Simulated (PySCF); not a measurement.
# [BH4]− (borohydride): NEVPT2(8,8)/STO-3G

Aim: the energy change on altering one bond length of [BH4]− (borohydride) at NEVPT2(8,8)/STO-3G, from 2 runs. Input form: a Python script.

Program for the calculation: PySCF 2.14.0.

10 further runs of the same task are left out: 1 that didn't finish, 9 set aside as unsound or not needed.

## 1. The molecule

[BH4]−: 5 atoms, total charge -1, spin state singlet. SMILES: `[BH4-]`. The coordinates come from a GFN2-xTB relaxation.

Bond lengths: B1–H2 1.228 Å, B1–H3 1.229 Å, B1–H4 1.229 Å, B1–H5 1.229 Å. Angles: H2–B1–H3 109.5°, H2–B1–H4 109.5°, H2–B1–H5 109.5°, H3–B1–H4 109.5°, H3–B1–H5 109.4°, H4–B1–H5 109.5°.

## 2. A single-point energy at NEVPT2(8,8)/STO-3G

run.py reads:

```python
import numpy
from pyscf import gto, scf, mp, mcscf, mrpt

mol = gto.M(
    atom=[
    ('B', (0.000100, 0.000170, -0.000110)),
    ('H', (0.683660, 0.997010, 0.217690)),
    ('H', (0.726340, -0.988490, -0.067070)),
    ('H', (-0.600410, 0.139700, -1.063360)),
    ('H', (-0.809690, -0.148380, 0.912850)),
],
    max_memory=1860,
    charge=-1,
    basis='sto-3g',
    spin=0,
    verbose=4,
)

calc0 = mol.RHF()
calc0.conv_tol = 1e-10
calc0.kernel()
if not calc0.converged:
    calc0 = calc0.newton().run(calc0.mo_coeff, calc0.mo_occ)

pt = mp.MP2(scf.addons.convert_to_uhf(calc0)).run()
noons, natorbs = mcscf.addons.make_natural_orbitals(pt)
print('natural occupations', numpy.round(noons[:40], 4))
cas = mcscf.CASSCF(calc0, 8, 8)
cas.fix_spin_(ss=0.0)
cas.natorb = True
cas.kernel(natorbs)
e_pt2 = mrpt.NEVPT(cas).kernel()
etot = cas.e_tot + e_pt2
print(f'total energy: {etot:.8f} hartree')
```

Launch:

```bash
OMP_NUM_THREADS=1 python run.py
```

The log of the run:

```text
PySCF version 2.14.0

[INPUT] num. atoms = 5
[INPUT] num. electrons = 10
[INPUT] charge = -1
[INPUT] spin (= nelec alpha-beta = 2S) = 0
[INPUT] symmetry False subgroup None
[INPUT] Mole.unit = angstrom
[INPUT] Symbol           X                Y                Z      unit          X                Y                Z       unit  Magmom
[INPUT]  1 B      0.000100000000   0.000170000000  -0.000110000000 AA    0.000188972612   0.000321253441  -0.000207869874 Bohr   0.0
[INPUT]  2 H      0.683660000000   0.997010000000   0.217690000000 AA    1.291930162320   1.884075843453   0.411374480057 Bohr   0.0
[INPUT]  3 H      0.726340000000  -0.988490000000  -0.067070000000 AA    1.372583673317  -1.867975376871  -0.126743931175 Bohr   0.0
[INPUT]  4 H     -0.600410000000   0.139700000000  -1.063360000000 AA   -1.134610462450   0.263994739602  -2.009459171818 Bohr   0.0
[INPUT]  5 H     -0.809690000000  -0.148380000000   0.912850000000 AA   -1.530092345799  -0.280397562363   1.725036492809 Bohr   0.0

nuclear repulsion = 10.1953363612639
number of shells = 7
number of NR pGTOs = 27
number of NR cGTOs = 9
basis = sto-3g
ecp = {}

******** <class 'pyscf.scf.hf.RHF'> ********
method = RHF
initial guess = minao
damping factor = 0
level_shift factor = 0
DIIS = <class 'pyscf.scf.diis.CDIIS'>
diis_start_cycle = 1
diis_space = 8
diis_damp = 0
SCF conv_tol = 1e-10
SCF conv_tol_grad = None
SCF max_cycles = 50
direct_scf = True
direct_scf_tol = 1e-13
Set gradient conv threshold to 1e-05
Initial guess from minao.
init E= -26.2698073804599
  HOMO = -0.307287940136614  LUMO = 0.60918656342687  gap/eV = 24.93854
[... 13 lines left out ...]
converged SCF energy = -26.5475143503682
[... 31 lines left out ...]
sorting_mo_energy = False
[... 18 lines left out ...]
1-step CASSCF converged in   2 macro (  4 JK   2 micro) steps
[... 3 lines left out ...]
Natural orbital (expansion on meta-Lowdin AOs) in CAS space
[... 22 lines left out ...]
CASSCF energy = -26.6157856724890
CASCI E = -26.6157856724890  E(CI) = -11.6409928462961  S^2 = 0.0000000

******** <class 'pyscf.mrpt.nevpt2.NEVPT'> ********
NEVPT2 (4e+4e, 8o), ncore = 1, nvir = 0
root = 0
Natural occ [1.984755   1.97731814 1.97728204 1.9772664  0.02113036 0.02077114
 0.02075454 0.02072237]
Natural orbital (expansion on meta-Lowdin AOs) in CAS space
               #1        #2        #3        #4        #5
0 B 1s           0.01095  -0.00001   0.00001  -0.00002   0.01788
0 B 2s          -0.64842   0.00088  -0.00118   0.00141  -0.75848
0 B 2px         -0.00197  -0.13197   0.42842  -0.46011   0.06092
[... 5 lines of this table left out ...]
4 H 1s          -0.37911   0.07613   0.07067   0.65645   0.35433
               #6        #7        #8
0 B 1s          -0.00119  -0.00059   0.00059
0 B 2s           0.05065   0.02494  -0.02505
0 B 2px          0.64180   0.37766  -0.17057
[... 5 lines of this table left out ...]
4 H 1s           0.50007  -0.18875  -0.05755
<CAS-nat-orb|mo-hf>  2      2       -0.99997328
<CAS-nat-orb|mo-hf>  3      3       -0.99895098
<CAS-nat-orb|mo-hf>  4      4       -0.84540609
<CAS-nat-orb|mo-hf>  4      5       -0.53225846
<CAS-nat-orb|mo-hf>  5      4       -0.53314414
<CAS-nat-orb|mo-hf>  5      5        0.84594138
<CAS-nat-orb|mo-hf>  6      9       -0.99629230
<CAS-nat-orb|mo-hf>  7      6        0.95677022
<CAS-nat-orb|mo-hf>  8      7        0.95899019
<CAS-nat-orb|mo-hf>  9      8       -0.99684203
Sr    (-1)',   E = -0.00000000000000
Si    (+1)',   E = -0.00032795975895
Sijrs (0)  ,   E = 0.00000000000000
Sijr  (+1) ,   E = -0.00000000000000
Srsi  (-1) ,   E = -0.00000000000000
Srs   (-2) ,   E = 0.00000000000000
Sij   (+2) ,   E = -0.00025952612328
Sir   (0)' ,   E = -0.00000000000000
Nevpt2 Energy = -0.000587485882226
total energy: -26.61637316 hartree
```

Wall time 2.1 s (1 thread of Arm Neoverse V1, shared host); peak memory 0.13 GiB.

## 3. The distorted shape, same level

calc.py reads:

```python
import numpy
from pyscf import gto, scf, mp, mcscf, mrpt

mol = gto.M(
    atom=[
    ('B', (-0.546753, -0.797309, -0.174352)),
    ('H', (0.683660, 0.997010, 0.217690)),
    ('H', (0.179487, -1.785969, -0.241312)),
    ('H', (-1.147263, -0.657779, -1.237602)),
    ('H', (-1.356543, -0.945859, 0.738608)),
],
    max_memory=1860,
    verbose=4,
    basis='sto-3g',
    spin=0,
    charge=-1,
)

myscf = scf.RHF(mol)
myscf.conv_tol = 1e-10
myscf.kernel()
if not myscf.converged:
    myscf = myscf.newton().run(myscf.mo_coeff, myscf.mo_occ)

pt = mp.MP2(scf.addons.convert_to_uhf(myscf)).run()
noons, natorbs = mcscf.addons.make_natural_orbitals(pt)
print('natural occupations', numpy.round(noons[:40], 4))
cas = mcscf.CASSCF(myscf, 8, 8)
cas.fix_spin_(ss=0.0)
cas.natorb = True
cas.kernel(natorbs)
e_pt2 = mrpt.NEVPT(cas).kernel()
e_tot = cas.e_tot + e_pt2
print('E = %.10f Eh' % e_tot)
```

Launch:

```bash
OMP_NUM_THREADS=1 python calc.py
```

The log of the run:

```text
PySCF version 2.14.0

[INPUT] num. atoms = 5
[INPUT] num. electrons = 10
[INPUT] charge = -1
[INPUT] spin (= nelec alpha-beta = 2S) = 0
[INPUT] symmetry False subgroup None
[INPUT] Mole.unit = angstrom
[INPUT] Symbol           X                Y                Z      unit          X                Y                Z       unit  Magmom
[INPUT]  1 B     -0.546753000000  -0.797309000000  -0.174352000000 AA   -1.033213427784  -1.506695646651  -0.329477529270 Bohr   0.0
[INPUT]  2 H      0.683660000000   0.997010000000   0.217690000000 AA    1.291930162320   1.884075843453   0.411374480057 Bohr   0.0
[INPUT]  3 H      0.179487000000  -1.785969000000  -0.241312000000 AA    0.339181272920  -3.374992276963  -0.456013590571 Bohr   0.0
[INPUT]  4 H     -1.147263000000  -0.657779000000  -1.237602000000 AA   -2.168012862847  -1.243022160490  -2.338728831214 Bohr   0.0
[INPUT]  5 H     -1.356543000000  -0.945859000000   0.738608000000 AA   -2.563494746196  -1.787414462455   1.395766833413 Bohr   0.0

nuclear repulsion = 9.00064444354798
number of shells = 7
number of NR pGTOs = 27
number of NR cGTOs = 9
basis = sto-3g
ecp = {}

******** <class 'pyscf.scf.hf.RHF'> ********
method = RHF
initial guess = minao
damping factor = 0
level_shift factor = 0
DIIS = <class 'pyscf.scf.diis.CDIIS'>
diis_start_cycle = 1
diis_space = 8
diis_damp = 0
SCF conv_tol = 1e-10
SCF conv_tol_grad = None
SCF max_cycles = 50
direct_scf = True
direct_scf_tol = 1e-13
Set gradient conv threshold to 1e-05
Initial guess from minao.
init E= -25.9814281949651
  HOMO = -0.151231127844862  LUMO = 0.152656577647763  gap/eV = 8.26921
[... 15 lines left out ...]
converged SCF energy = -26.3611284210237
[... 31 lines left out ...]
sorting_mo_energy = False
[... 18 lines left out ...]
1-step CASSCF converged in   2 macro (  8 JK   3 micro) steps
[... 3 lines left out ...]
Natural orbital (expansion on meta-Lowdin AOs) in CAS space
[... 22 lines left out ...]
CASSCF energy = -26.4673570730619
CASCI E = -26.4673570730619  E(CI) = -10.6810284473266  S^2 = 0.0000000

******** <class 'pyscf.mrpt.nevpt2.NEVPT'> ********
NEVPT2 (4e+4e, 8o), ncore = 1, nvir = 0
root = 0
Natural occ [1.98222917 1.97544081 1.97542371 1.82905678 0.17246713 0.02199356
 0.02197735 0.02141147]
Natural orbital (expansion on meta-Lowdin AOs) in CAS space
               #1        #2        #3        #4        #5
0 B 1s           0.00886   0.00002  -0.00002  -0.00296   0.00804
0 B 2s          -0.62879  -0.00153   0.00139   0.24435  -0.35214
0 B 2px          0.10987   0.42987  -0.31850   0.29386  -0.40288
[... 5 lines of this table left out ...]
4 H 1s          -0.43231  -0.00833   0.62580  -0.03650   0.05909
               #6        #7        #8
0 B 1s           0.00060   0.00033   0.01504
0 B 2s          -0.02588  -0.01415  -0.64783
0 B 2px          0.53646   0.35817   0.19223
[... 5 lines of this table left out ...]
4 H 1s           0.51162  -0.16298   0.35813
<CAS-nat-orb|mo-hf>  2      2       -0.99399019
<CAS-nat-orb|mo-hf>  3      3       -0.78689583
<CAS-nat-orb|mo-hf>  3      4        0.61704459
<CAS-nat-orb|mo-hf>  4      3       -0.61704731
<CAS-nat-orb|mo-hf>  4      4       -0.78689393
<CAS-nat-orb|mo-hf>  5      5        0.99001242
<CAS-nat-orb|mo-hf>  6      6       -0.99563557
<CAS-nat-orb|mo-hf>  7      7        0.97873394
<CAS-nat-orb|mo-hf>  8      8        0.97927016
<CAS-nat-orb|mo-hf>  9      9       -0.99889391
Sr    (-1)',   E = -0.00000000000000
Si    (+1)',   E = -0.00027751837123
Sijrs (0)  ,   E = 0.00000000000000
Sijr  (+1) ,   E = -0.00000000000000
Srsi  (-1) ,   E = -0.00000000000000
Srs   (-2) ,   E = 0.00000000000000
Sij   (+2) ,   E = -0.00020602134410
Sir   (0)' ,   E = -0.00000000000000
Nevpt2 Energy = -0.000483539715329
E = -26.4678406128 Eh
```

Wall time 2.1 s (1 thread of Arm Neoverse V1, shared host); peak memory 0.13 GiB.

## 4. Outcome

Level: NEVPT2(8,8)/STO-3G.

```
                                                              quantity         value
                                             first shape: total energy  -26.61637 Eh
                      first shape: HOMO energy (Hartree–Fock orbitals)      -2.19 eV
                      first shape: LUMO energy (Hartree–Fock orbitals)      28.60 eV
    first shape: HOMO–LUMO gap (to an unbound level, set by the basis)      30.79 eV
                                         distorted shape: total energy  -26.46784 Eh
                  distorted shape: HOMO energy (Hartree–Fock orbitals)       1.91 eV
                  distorted shape: LUMO energy (Hartree–Fock orbitals)      15.57 eV
distorted shape: HOMO–LUMO gap (to an unbound level, set by the basis)      13.67 eV
     energy change with the B1–H2 bond stretched from 1.228 to 2.211 Å      4.042 eV
```

With the B1–H2 bond stretched from 1.228 to 2.211 Å the energy rises by 4.04 eV (93 kcal/mol). The first shape isn't relaxed at this level, so the change isn't measured from a minimum. The minimal basis adds a large error of its own. The HOMO (distorted shape) lies at positive energy, 1.91 eV: the electron is unbound at this level or held by a compact basis; values depend on the basis.
